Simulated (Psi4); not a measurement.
**PBE/aug-cc-pVDZ (density fitting with def2-universal-jkfit, sweep point 3) run of [NH2]− (SMILES [NH2-])**

What is the vertical ionisation energy of [NH2]− at PBE/aug-cc-pVDZ (density fitting with def2-universal-jkfit, sweep point 3)? Input form: a Python script.

The calculation is run with Psi4 1.11.

**1. The structure to begin with**

The species is [NH2]− (3 atoms), meant as a singlet with charge -1. SMILES: `[NH2-]`. Geometry: relaxed at PBE0-D4/def2-TZVPD.

Bond lengths: N1–H2 1.027 Å, N1–H3 1.027 Å. Angles: H2–N1–H3 101.8°.

**2. The energy at PBE/aug-cc-pVDZ (density fitting with def2-universal-jkfit, sweep point 3)**

File run.py:

```python
import psi4

psi4.set_memory(1600000000)
psi4.set_num_threads(1)
psi4.core.set_output_file('run.log', False)

mol = psi4.geometry("""
-1 1
N      0.64666428    -0.38361440     0.31879680
H      0.23716063     1.51404857     0.29479728
H     -0.88382491    -1.13043417    -0.61359407
units bohr
symmetry c1
""")

psi4.set_options({
    'puream': True,
    'scf_type': 'df',
    'dft_radial_points': 99,
    'dft_spherical_points': 590,
    'df_basis_scf': 'def2-universal-jkfit',
})

E = psi4.energy("pbe/aug-cc-pVDZ", molecule=mol)
print(f'total energy {E:.8f} hartree = {E * 27.211386:.5f} eV')
```

Started as:

```bash
$ python run.py
```

run.log:

```text
[...]
  Running in c1 symmetry.
[...]
  Nuclear repulsion =    7.542852420928845
[...]
  Multiplicity = 1
[...]
  Nalpha       = 5
  Nbeta        = 5
[...]
    Number of basis functions: 41
[...]
   @DF-RKS iter   1:   -55.26410348480832    1.35915e-01   2.60830e-02 ADIIS/DIIS
[...]
   @DF-RKS iter   8:   -55.84578818319010   -4.27944e-07   4.83724e-07 DIIS
[...]
    Orbital Energies [Eh]
    ---------------------
    Doubly Occupied:
       1A    -13.680259     2A     -0.430907     3A     -0.103787
       4A      0.030872     5A      0.098572
[...]
  @DF-RKS Final Energy:   -55.84578818319010
   => Energetics <=
    Nuclear Repulsion Energy =              7.5428524209288454
    One-Electron Energy =                 -93.0993562500759566
    Two-Electron Energy =                  37.4138009168059966
    DFT Exchange-Correlation Energy =      -7.7030852708489812
    Empirical Dispersion Energy =           0.0000000000000000
    VV10 Nonlocal Energy =                  0.0000000000000000
    Total Energy =                        -55.8457881831901020
[...]
 Multipole Moments:
 ------------------------------------------------------------------------------------
     Multipole            Electronic (a.u.)      Nuclear  (a.u.)        Total (a.u.)
 ------------------------------------------------------------------------------------
 L = 1.  Multiply by 2.5417464519 to convert [e a0] to [Debye]
 Dipole X            :          0.4781429           -0.9370214           -0.4588785
 Dipole Y            :         -0.2558357            0.5013879            0.2455522
 Dipole Z            :          0.0000000           -0.0000000            0.0000000
 Magnitude           :                                                    0.5204473
[...]
```

Standard output:

```text
total energy -55.84578818 hartree = -1519.64130 eV
```

It took 3.9 s on 1 thread of Intel Xeon Platinum 8488C (Sapphire Rapids), shared host; peak memory 0.44 GiB.

**3. Doublet neutral NH2**

File job.py:

```python
import psi4

psi4.set_memory(1600000000)
psi4.set_num_threads(1)
psi4.set_output_file('run.log', False)

molecule = psi4.geometry("""
0 2
N      0.64666428    -0.38361440     0.31879680
H      0.23716063     1.51404857     0.29479728
H     -0.88382491    -1.13043417    -0.61359407
units bohr
symmetry c1
""")

options = {'basis': 'aug-cc-pVDZ', 'reference': 'uks', 'puream': True, 'scf_type': 'df', 'dft_radial_points': 99, 'dft_spherical_points': 590, 'df_basis_scf': 'def2-universal-jkfit', 'maxiter': 150}
psi4.set_options(options)

energy_value, wavefunction = psi4.energy("pbe", molecule=molecule, return_wfn=True)
print('E =', round(energy_value, 9))
```

Started as:

```bash
$ python job.py
```

run.log:

```text
[...]
  Running in c1 symmetry.
[...]
  Nuclear repulsion =    7.542852420928845
[...]
  Multiplicity = 2
[...]
  Nalpha       = 5
  Nbeta        = 4
[...]
    Number of basis functions: 41
[...]
   @DF-UKS iter   1:   -55.65854485309811   -2.58526e-01   1.38846e-02 ADIIS/DIIS
[...]
   @DF-UKS iter   7:   -55.81621437431103   -6.48085e-08   8.01016e-07 DIIS
[...]
   @S^2 Observed:                7.527051289E-01
[...]
    Orbital Energies [Eh]
    ---------------------
    Alpha Occupied:
       1A    -14.037726     2A     -0.784492     3A     -0.425800
       4A     -0.288547     5A     -0.274723
    Alpha Virtual:
       6A     -0.028023     7A      0.019921     8A      0.075634
       9A      0.080267    10A      0.106107    11A      0.132487
      12A      0.138130    13A      0.181049    14A      0.241267
      15A      0.241381    16A      0.271231    17A      0.406727
      18A      0.444907    19A      0.479763    20A      0.496612
      21A      0.544820    22A      0.601615    23A      0.669968
      24A      0.670954    25A      0.831810    26A      0.906892
[...]
  @DF-UKS Final Energy:   -55.81621437431103
   => Energetics <=
    Nuclear Repulsion Energy =              7.5428524209288454
    One-Electron Energy =                 -90.0971932484050342
    Two-Electron Energy =                  34.2446669145876115
    DFT Exchange-Correlation Energy =      -7.5065404614224613
    Empirical Dispersion Energy =           0.0000000000000000
    VV10 Nonlocal Energy =                  0.0000000000000000
    Total Energy =                        -55.8162143743110306
[...]
 Multipole Moments:
 ------------------------------------------------------------------------------------
     Multipole            Electronic (a.u.)      Nuclear  (a.u.)        Total (a.u.)
 ------------------------------------------------------------------------------------
 L = 1.  Multiply by 2.5417464519 to convert [e a0] to [Debye]
 Dipole X            :          0.3336002           -0.9370214           -0.6034213
 Dipole Y            :         -0.1784979            0.5013879            0.3228900
 Dipole Z            :         -0.0000000           -0.0000000           -0.0000000
 Magnitude           :                                                    0.6843794
[...]
```

On the terminal:

```text
E = -55.816214374
```

It took 4.5 s on 1 thread of Intel Xeon Platinum 8488C (Sapphire Rapids), shared host; peak memory 0.43 GiB.

**4. Outcome**

Level: PBE/aug-cc-pVDZ (density fitting with def2-universal-jkfit, sweep point 3).

| quantity | value |
| --- | --- |
| singlet [NH2]−: total energy | -55.84579 Eh |
| singlet [NH2]−: HOMO energy | 2.68 eV |
| singlet [NH2]−: LUMO energy | 3.61 eV |
| singlet [NH2]−: HOMO–LUMO gap (to an unbound level, set by the basis) | 0.93 eV |
| doublet neutral NH2: total energy | -55.81621 Eh |
| doublet neutral NH2: dipole moment | 1.74 D |
| doublet neutral NH2: HOMO energy (highest over α and β) | -7.26 eV |
| doublet neutral NH2: LUMO energy (lowest over α and β) | -4.55 eV |
| doublet neutral NH2: ⟨S²⟩ | 0.753 |
| vertical detachment energy (to the doublet neutral) | 0.805 eV |

**Reading.** Removing an electron at fixed nuclei costs 0.80 eV (18.6 kcal/mol). The negative HOMO energy of the first species, -2.68 eV, lies 3.49 eV below that difference. The HOMO (singlet [NH2]−) lies at positive energy, 2.68 eV, as semi-local functionals often give for anions; only total energies tell whether the electron is bound.
